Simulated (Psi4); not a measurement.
# wB97X-V/def2-TZVPP run of H2S2 (SMILES SS)

What is the vertical ionisation energy of H2S2 at wB97X-V/def2-TZVPP? 

Program for the calculation: Psi4 1.11.

**1. The system as given**

H2S2: 4 atoms, total charge 0, spin state singlet. As SMILES, `SS`. Geometry: relaxed at PBE0-D4/def2-TZVP.

Bond lengths: S1–S2 2.046 Å, S1–H3 1.347 Å, S2–H4 1.347 Å. Angles: S1–S2–H4 98.6°, S2–S1–H3 98.6°.

**2. A single-point energy at wB97X-V/def2-TZVPP**

Input file input.in:

```
memory 2.2 GB

molecule molecule1 {
  S      0.784480    -0.789210     0.166690
  S      0.060220     1.121560     0.067360
  H     -0.225420    -1.352590     0.856880
  H     -0.619290     1.020250    -1.090950
  symmetry c1
  no_reorient
  no_com
}

set {
  puream true
  e_convergence 1e-09
  d_convergence 1e-08
  scf_type pk
  dft_radial_points 99
  dft_spherical_points 590
}

E, wfn = energy("wb97x-v/def2-TZVPP", return_wfn=True)
```

Command:

```
psi4 -n 1 input.in input.out
```

input.out, shortened:

```text
[...]
  Running in c1 symmetry.
[...]
  Nuclear repulsion =   85.443143382187571
[...]
  Multiplicity = 1
[...]
  Nalpha       = 17
  Nbeta        = 17
[...]
    Number of basis functions: 112
[...]
   @RKS iter   1:  -797.44525144519616   -2.13878e-01   3.71900e-03 DIIS/ADIIS
[...]
   @RKS iter  11:  -797.48788170745161   -2.20552e-11   5.87488e-09 DIIS
[...]
    Orbital Energies [Eh]
    ---------------------
    Doubly Occupied:
       1A    -88.888766     2A    -88.888765     3A     -8.066073
       4A     -8.066001     5A     -6.023084     6A     -6.022851
       7A     -6.018481     8A     -6.018429     9A     -6.012075
      10A     -6.012074    11A     -0.940637    12A     -0.792321
      13A     -0.562004    14A     -0.515727    15A     -0.459518
      16A     -0.365159    17A     -0.363465
[...]
  @RKS Final Energy:  -797.48788170745161
   => Energetics <=
    Nuclear Repulsion Energy =             85.4431433821875714
    One-Electron Energy =               -1271.1930876529254419
    Two-Electron Energy =                 427.2706015720053188
    DFT Exchange-Correlation Energy =     -39.1492500678401569
    Empirical Dispersion Energy =           0.0000000000000000
    VV10 Nonlocal Energy =                  0.1407110591211681
    Total Energy =                       -797.4878817074516064
[...]
 Multipole Moments:
 ------------------------------------------------------------------------------------
     Multipole            Electronic (a.u.)      Nuclear  (a.u.)        Total (a.u.)
 ------------------------------------------------------------------------------------
 L = 1.  Multiply by 2.5417464519 to convert [e a0] to [Debye]
 Dipole X            :        -24.3902773           23.9437560           -0.4465213
 Dipole Y            :         -9.5964583            9.4207761           -0.1756822
 Dipole Z            :         -6.7580432            6.6343182           -0.1237250
 Magnitude           :                                                    0.4955335
[...]
```

Run time: 57 s. Hardware: 1 thread of AMD EPYC 7R43 (Zen 3), shared host; peak memory 0.95 GiB.

**3. The doublet cation**

Input file calc.inp:

```
memory 2200 mb

molecule m {
  1 2
  S
  S 1 2.04584
  H 1 1.346721 2 98.63407
  H 2 1.346729 1 98.63403 3 -90.49341
  units angstrom
  symmetry c1
}

set reference uks
set puream true
set e_convergence 1e-09
set d_convergence 1e-08
set scf_type pk
set dft_radial_points 99
set dft_spherical_points 590
set maxiter 100

result, w = energy("wb97x-v/def2-TZVPP", return_wfn=True)
```

Command:

```
psi4 -i calc.inp -o calc.out -n 1
```

calc.out, shortened:

```text
[...]
  Running in c1 symmetry.
[...]
  Nuclear repulsion =   85.443141699956286
[...]
  Multiplicity = 2
[...]
  Nalpha       = 17
  Nbeta        = 16
[...]
    Number of basis functions: 112
[...]
   @UKS iter   1:  -797.07606251509708    1.55278e-01   3.25778e-03 ADIIS/DIIS
[...]
   @UKS iter  23:  -797.11775595592326    9.90553e-10   9.52211e-09 DIIS
[...]
   @S^2 Observed:                7.605654059E-01
[...]
    Orbital Energies [Eh]
    ---------------------
    Alpha Occupied:
       1A    -89.193692     2A    -89.193665     3A     -8.367584
       4A     -8.367507     5A     -6.323878     6A     -6.323668
       7A     -6.321358     8A     -6.321311     9A     -6.315922
      10A     -6.315877    11A     -1.229560    12A     -1.079305
      13A     -0.835209    14A     -0.797388    15A     -0.733414
      16A     -0.660006    17A     -0.646586
    Alpha Virtual:
      18A     -0.210774    19A     -0.136253    20A     -0.129982
      21A      0.026037    22A      0.040559    23A      0.046810
      24A      0.066233    25A      0.087806    26A      0.104754
[...]
  @UKS Final Energy:  -797.11775595592326
   => Energetics <=
    Nuclear Repulsion Energy =             85.4431416999562856
    One-Electron Energy =               -1261.3479381601191562
    Two-Electron Energy =                 417.6373871510405706
    DFT Exchange-Correlation Energy =     -38.9883747257371951
    Empirical Dispersion Energy =           0.0000000000000000
    VV10 Nonlocal Energy =                  0.1380280789362274
    Total Energy =                       -797.1177559559233714
[...]
 Multipole Moments:
 ------------------------------------------------------------------------------------
     Multipole            Electronic (a.u.)      Nuclear  (a.u.)        Total (a.u.)
 ------------------------------------------------------------------------------------
 L = 1.  Multiply by 2.5417464519 to convert [e a0] to [Debye]
 Dipole X            :         -0.6831789            1.2089474            0.5257685
 Dipole Y            :         -0.6773120            1.1985737            0.5212617
 Dipole Z            :         -0.0001702            0.0000002           -0.0001700
 Magnitude           :                                                    0.7403691
[...]
```

Wall time 2 min (1 thread of AMD EPYC 7R43 (Zen 3), shared host); peak memory 0.95 GiB.

**4. Summary of results**

At wB97X-V/def2-TZVPP:

```
                                          quantity          value
                        singlet H2S2: total energy  -797.48788 Eh
                       singlet H2S2: dipole moment         1.26 D
                         singlet H2S2: HOMO energy       -9.89 eV
                         singlet H2S2: LUMO energy        1.37 eV
                       singlet H2S2: HOMO–LUMO gap       11.26 eV
                      doublet cation: total energy  -797.11776 Eh
doublet cation: HOMO energy (highest over α and β)      -16.54 eV
 doublet cation: LUMO energy (lowest over α and β)      -10.26 eV
                              doublet cation: ⟨S²⟩          0.761
vertical ionisation energy (to the doublet cation)      10.072 eV
```

Removing an electron at fixed nuclei costs 10.07 eV (972 kJ/mol). The negative HOMO energy of the first species, 9.89 eV, lies 0.18 eV below that difference.
